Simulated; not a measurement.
# Bulk modulus B0 of PdS (P4₂/m, No. 84) at several levels of theory

No measured value is used here.

| level (code) | value (GPa) | cell (Å³/atom) |
|---|---|---|
| LDA | 146 | 16.46 |
| PBE | 113 | 17.67 |
| PBEsol-D3(BJ) | 146 | 16.38 |
| rVV10 | 109 | 18.13 |

LDA, PBE, PBEsol-D3(BJ), rVV10: the run has no spin polarisation, which suits PdS, whose square-planar Pd(II) is low-spin d⁸ and non-magnetic. Each level is taken at its own relaxed cell. The program's density-functional and Hartree–Fock values are scalar-relativistic unless marked +SOC, with PAW data made under PBE.

The program is a first-principles code.
